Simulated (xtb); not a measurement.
# C3H5FS+ (SMILES CC1(F)C[S+]1) at GFN2-xTB (GBSA ch2cl2, surface grid extreme)

Aim: a structure relaxation of C3H5FS+. 

The calculation is run with xtb 6.7.1.

1 further run of the same task is left out (set aside as unsound or not needed).

### Step 1. The structure to begin with

C3H5FS+: 10 atoms, total charge +1, spin state doublet. SMILES: `CC1(F)C[S+]1`. Geometry: optimised at GFN2-xTB. The run starts from this shape.

Bond lengths: C1–C2 1.485 Å, C2–F3 1.330 Å, C2–C4 1.479 Å, C2–S5 1.903 Å, C4–S5 1.788 Å, C1–H6 1.094 Å, C1–H7 1.090 Å, C1–H8 1.086 Å, C4–H9 1.088 Å, C4–H10 1.091 Å. Some angles: C1–C2–F3 114.6°, C1–C2–C4 125.1°, C1–C2–S5 116.9°, F3–C2–C4 115.7°, F3–C2–S5 110.5°, C4–C2–S5 62.4°, C2–C4–S5 70.5°, C2–S5–C4 47.1°, C2–C1–H6 108.3°, C2–C1–H7 110.8°.

### Step 2. A geometry optimisation at GFN2-xTB (GBSA ch2cl2, surface grid extreme)

The input, xcontrol:

```
$gbsa
   gbsagrid=extreme
$end
```

The input, start.xyz:

```xyz
10

C      0.37898200    -0.54667900     1.09932900
C      0.36913200     0.25689900    -0.14978600
F      1.57486000     0.58086500    -0.60936000
C     -0.72024000     0.25951000    -1.15016700
S     -0.78700700     1.76767800    -0.19191300
H      0.82783100    -1.51981000     0.87894900
H      1.00126300    -0.07434400     1.85941600
H     -0.62195700    -0.70613900     1.49045000
H     -1.56225300    -0.41785600    -1.02692600
H     -0.46061100     0.39987700    -2.19998200
```

Run with:

```bash
$ xtb start.xyz --input xcontrol -o --chrg 1 -u 1 --gbsa ch2cl2 > out.txt 2> xtb.err
```

Output:

```text
* xtb version 6.7.1
[...]
      * Solvation model:               GBSA
        Solvent                        ch2cl2
[...]
        Solvent mass                       8.4930E+01 g/mol
[...]
          :  # basis functions                  31          :
[...]
          :  # electrons                        29          :
[...]
          :  Hamiltonian                  GFN2-xTB          :
[...]
          :  net charge                          1          :
          :  unpaired electrons                  1          :
[...]
   *** convergence criteria satisfied after 11 iterations ***
[...]
   *** GEOMETRY OPTIMIZATION CONVERGED AFTER 6 ITERATIONS ***
[...]
   *** convergence criteria satisfied after 3 iterations ***
[...]
         ::                     SUMMARY                     ::
         :::::::::::::::::::::::::::::::::::::::::::::::::::::
         :: total energy             -16.505327220582 Eh    ::
         :: total w/o Gsasa/hb       -16.499988027951 Eh    ::
         :: gradient norm              0.000090010435 Eh/a0 ::
         :: HOMO-LUMO gap              4.645826308392 eV    ::
         ::.................................................::
         :: SCC energy               -16.651600163220 Eh    ::
         :: -> isotropic ES            0.122608363546 Eh    ::
         :: -> anisotropic ES         -0.003506670863 Eh    ::
         :: -> anisotropic XC          0.003470543502 Eh    ::
         :: -> dispersion             -0.004776692080 Eh    ::
         :: -> Gsolv                  -0.086683954063 Eh    ::
         ::    -> Gelec               -0.081344761432 Eh    ::
         ::    -> Gsasa               -0.009780021804 Eh    ::
         ::    -> Ghb                  0.000000000000 Eh    ::
         ::    -> Gshift               0.004440829173 Eh    ::
[...]
        15        1.0035           -0.4778282             -13.0024 (HOMO)
        16                         -0.3070972              -8.3565 (LUMO)
[...]
     #   Z          covCN         q      C6AA      α(0)
     1   6 C        3.763    -0.154    23.528     6.914
     2   6 C        3.700     0.215    17.365     5.959
     3   9 F        0.796    -0.186    11.093     3.934
     4   6 C        3.801    -0.086    22.149     6.701
     5  16 S        1.953     0.475   123.177    18.680
     6   1 H        0.924     0.133     1.510     1.921
     7   1 H        0.925     0.117     1.642     2.004
     8   1 H        0.925     0.118     1.629     1.996
     9   1 H        0.925     0.189     1.155     1.680
    10   1 H        0.925     0.179     1.211     1.721
[...]
molecular dipole:
                 x           y           z       tot (Debye)
 q only:       -1.534       1.020      -0.294
   full:       -1.496       1.047      -0.402       4.751
molecular quadrupole (traceless):
[...]
          | TOTAL ENERGY              -16.505327220582 Eh   |
          | GRADIENT NORM               0.000090010435 Eh/α |
          | HOMO-LUMO GAP               4.645826308392 eV   |
           -------------------------------------------------
[...]
```

Standard error:

```text
normal termination of xtb
```

It also wrote xtbopt.xyz:

```text
10
 energy: -16.505327220582 gnorm: 0.000090010435 xtb: 6.7.1
C            0.37786363213394       -0.54558822116761        1.09632726580641
C            0.37043243381615        0.26869799819474       -0.14799971224319
F            1.58928336441021        0.59176583423682       -0.60862362306138
C           -0.71665155683263        0.25567769560544       -1.14849625121104
S           -0.78268963354994        1.75629302842754       -0.18630963060334
H            0.80992707567138       -1.52236075210246        0.86855551055400
H            1.00031231286166       -0.08041838537602        1.85885701096525
H           -0.62642619715359       -0.69073739140451        1.48290262120272
H           -1.55024304298103       -0.43055008639092       -1.01474682415579
H           -0.47180838837615        0.39722127997698       -2.20045636725365
```

Wall time 0.15 s (1 thread of Intel Xeon at 2.70GHz, shared host).

Steps, from the record of the run:

| step | energy from the first frame kept (eV) |
| --- | --- |
| 0 | 0.0000 |
| 1 | -0.0027 |
| 2 | -0.0040 |
| 3 | -0.0043 |
| 4 | -0.0044 |
| 5 | -0.0045 |

After the run. Bond lengths: C1–C2 1.487 Å, C2–F3 1.342 Å, C2–C4 1.477 Å, C2–S5 1.883 Å, C4–S5 1.784 Å, C1–H6 1.092 Å, C1–H7 1.089 Å, C1–H8 1.086 Å, C4–H9 1.088 Å, C4–H10 1.089 Å. Some angles: C1–C2–F3 114.5°, C1–C2–C4 124.4°, C1–C2–S5 116.9°, F3–C2–C4 116.0°, F3–C2–S5 111.0°, C4–C2–S5 62.8°, C2–C4–S5 69.8°, C2–S5–C4 47.4°, C2–C1–H6 108.5°, C2–C1–H7 110.8°.

### Step 3. Results

Level: GFN2-xTB (GBSA ch2cl2, surface grid extreme).

```
                      quantity          value
       total energy at the end   -16.50533 Eh
   HOMO energy (partly filled)      -13.00 eV
                   LUMO energy       -8.36 eV
             dispersion energy  -12.54 kJ/mol
    solvent term in the energy  -227.6 kJ/mol
mean polarisability (D4 model)     51.5 bohr³
```

**Reading.** At the final geometry: Bond lengths: C1–C2 1.487 Å, C2–F3 1.342 Å, C2–C4 1.477 Å, C2–S5 1.883 Å, C4–S5 1.784 Å, C1–H6 1.092 Å, C1–H7 1.089 Å, C1–H8 1.086 Å, C4–H9 1.088 Å, C4–H10 1.089 Å. Some angles: C1–C2–F3 114.5°, C1–C2–C4 124.4°, C1–C2–S5 116.9°, F3–C2–C4 116.0°, F3–C2–S5 111.0°, C4–C2–S5 62.8°, C2–C4–S5 69.8°, C2–S5–C4 47.4°, C2–C1–H6 108.5°, C2–C1–H7 110.8°. The optimisation took 6 steps and changed the energy by -0.004 eV. Mulliken charges run from -0.19 on F3 to +0.48 on S5.
